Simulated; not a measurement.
Born–Oppenheimer molecular dynamics of C₂H₂ClFO (7 atoms, charge 0, multiplicity 1). It goes on from the last frame of an earlier run, with new velocities.

All numbers below come from RKS PBE/def2-SVP.

| Item | Value |
| --- | --- |
| ensemble | NVT, Langevin thermostat |
| time step | 1 fs |
| steps asked | 150 |
| set temperature | 200 K |
| friction | 0.01 /fs |
| seed | 911625 |

First frame:

```xyz
7
Properties=species:S:1:pos:R:3
F 0.214 -1.213 1.487
C 0.111 -0.631 0.213
Cl -0.115 -1.786 -1.084
C -0.095 0.761 0.334
O 1.089 0.234 -0.157
H -0.030 1.162 1.354
H -0.707 1.312 -0.401
```

**Question.** What does the run give?

**Answer.** The run went to its last step.

| Item | Value |
| --- | --- |
| steps done | 150 |
| time covered | 150 fs |
| mean temperature over the second half | 371 K |
| spread of the potential energy over the second half | 11.8 meV per atom |
| mean potential energy of the second half above the start | -39.3 meV per atom |

The mean temperature of the second half is 86 % above the set value. A run of 0.15 ps of so small a system gives no equilibrium averages.

**Question.** What happens to the structure?

**Answer.** The same pairs are bonded in the first frame and the last. Pairs count as bonded within 1.25 times the sum of covalent radii (0.12 Å more for H–H). Another seed would give other details.

**Question.** How do temperature and energy run in time?

**Answer.** 
```
time (fs)  T (K)  potential energy less start (eV)
      0.0    171                             0.000
     12.0    416                            -0.243
     24.0    437                            -0.249
     36.0    411                            -0.208
     48.0    277                            -0.132
     60.0    342                            -0.232
     72.0    438                            -0.281
     84.0    455                            -0.366
     96.0    416                            -0.278
    108.0    285                            -0.195
    120.0    444                            -0.367
    132.0    357                            -0.303
    144.0    364                            -0.292
```

Time of the run: 110 s on 1 thread of Intel(R) Xeon(R) 6975P-C (Granite Rapids), on a shared host, peak memory 0.11 GiB.
